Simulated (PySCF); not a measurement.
Molecule: `C=COC(C)C`, C5H10O.

Geometry:
| atom | x (Å) | y (Å) | z (Å) |
| --- | --- | --- | --- |
| C1 | 2.237 | -0.676 | 0.448 |
| C2 | 1.453 | 0.115 | 1.190 |
| O3 | 0.242 | 0.615 | 0.906 |
| C4 | -0.381 | 0.285 | -0.330 |
| C5 | -1.393 | 1.379 | -0.601 |
| C6 | -1.011 | -1.096 | -0.259 |
| H7 | 1.962 | -1.054 | -0.538 |
| H8 | 3.211 | -0.964 | 0.845 |
| H9 | 1.776 | 0.458 | 2.179 |
| H10 | 0.389 | 0.304 | -1.124 |
| H11 | -2.149 | 1.405 | 0.199 |
| H12 | -0.900 | 2.360 | -0.640 |
| H13 | -1.904 | 1.204 | -1.559 |
| H14 | -1.495 | -1.348 | -1.214 |
| H15 | -0.263 | -1.869 | -0.037 |
| H16 | -1.774 | -1.118 | 0.534 |

Geometry PBE0-D3(BJ)/def2-SVP throughout; GIAO in PySCF, gas phase, one conformer, non-relativistic; equivalent atoms averaged; basis pcSseg-1.

(1) How do the absolute shieldings σ depend on the functional? (a selection of nuclei; ppm; last column core-seconds on shared hosts with different chips, so compare them loosely)

(2) Which nucleus among those listed moves most, in ppm?

Results:

(1) 
```csv
functional,kind,C2,C4,C5/C6,O3,H9,H8,H7,H10,H11/H12/H13/H14/H15/H16,core-s
HF,Hartree–Fock,31.6,131.2,169.3,215.1,25.23,27.61,27.63,28.23,30.46,10
LDA,LDA,19.8,109.4,159.4,143.8,24.28,26.77,26.82,26.61,29.63,28
PBE,GGA,25.1,110.1,158.4,147.1,24.73,27.27,27.26,27.08,30.00,36
BLYP,GGA,19.2,104.0,153.0,143.4,24.95,27.54,27.49,27.28,30.15,36
BP86,GGA,24.6,109.6,157.9,148.6,24.80,27.34,27.33,27.16,30.05,36
OPBE,GGA,37.4,118.4,164.5,158.7,24.78,27.23,27.23,27.13,30.04,37
KT2,GGA,35.0,114.7,161.7,153.7,24.78,27.37,27.29,27.07,29.98,25
KT3,GGA,36.9,114.5,161.0,156.5,24.99,27.53,27.45,27.26,30.13,25
B97-D,GGA,28.3,109.9,157.3,154.4,25.01,27.56,27.51,27.32,30.18,25
B3LYP,global hybrid,20.7,110.2,157.1,159.8,24.96,27.46,27.45,27.46,30.17,16
PBE0,global hybrid,26.7,117.3,162.8,166.9,24.80,27.22,27.25,27.36,30.07,14
mPW1PW91,global hybrid,25.8,116.4,161.9,167.3,24.86,27.29,27.31,27.43,30.12,16
WP04,global hybrid,15.4,101.0,150.1,160.3,25.43,27.71,27.73,27.76,30.36,25
B97-2,global hybrid,29.3,116.7,162.1,168.2,24.95,27.40,27.40,27.46,30.17,26
BHandHLYP,global hybrid,23.5,118.4,162.0,182.0,25.01,27.42,27.44,27.72,30.23,24
CAM-B3LYP,range-separated hybrid,20.6,114.6,160.5,173.0,24.87,27.32,27.33,27.48,30.11,32
wB97X-D,range-separated hybrid,25.4,117.6,162.6,175.3,24.92,27.34,27.36,27.55,30.17,31
LC-wPBE,range-separated hybrid,25.4,122.9,167.1,189.2,24.84,27.18,27.24,27.56,30.12,42
```

(2) O3 (ether oxygen): from 143.4 ppm with BLYP to 215.1 ppm with HF. The smallest spread is 0.82 ppm, at H11/H12/H13/H14/H15/H16. Proton shifts span only some 12 ppm, so a few tenths of a ppm matter as much there as several ppm in carbon.

Hardware for the timed runs behind this: one thread of Arm Neoverse N1 (where recorded). Some machines were shared with other jobs.
